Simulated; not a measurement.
Species: NO, charge 0, multiplicity 2. 
Coordinates optimised at B3LYP-D3(BJ)/def2-TZVP:
```
N
O 1 1.1449
```
Charge 0, spin multiplicity 2.

Wanted: atomisation energy (electronic, to ground-state atoms), in kcal/mol. Valence correlation only, unless marked. Open shells are spin-unrestricted. Spin-orbit coupling is left out. Non-relativistic. The coupled-cluster limit lacks core correlation, which all-electron functionals hold. CBS marks a two-point X^-3 extrapolation of the correlation energy; Hartree-Fock from the larger set (for Q and 5 zeta extrapolated as (X+1)exp(-9√X)).

```csv
level,program,atomisation energy (kcal/mol)
r2SCAN/def2-TZVPD,unnamed code,152.0
r2SCAN-D4/def2-TZVPD,unnamed code + dftd4,152.0
PBE0-D3(BJ)/def2-TZVP,unnamed code + dftd3,?
PBE0-D4/def2-TZVPD,unnamed code + dftd4,153.3
HSE06-D3(BJ)/def2-TZVPD,unnamed code + dftd3,?
CCSD/aug-cc-pVDZ,unnamed code,?
"CCSD(T)/CBS(cc-pVQZ,cc-pV5Z)",unnamed code,151.6
```

### Question
What belongs in the gaps?

### Answer

- PBE0-D3(BJ)/def2-TZVP, atomisation energy (kcal/mol): 153.4
- HSE06-D3(BJ)/def2-TZVPD, atomisation energy (kcal/mol): 153.6
- CCSD/aug-cc-pVDZ, atomisation energy (kcal/mol): 126.5
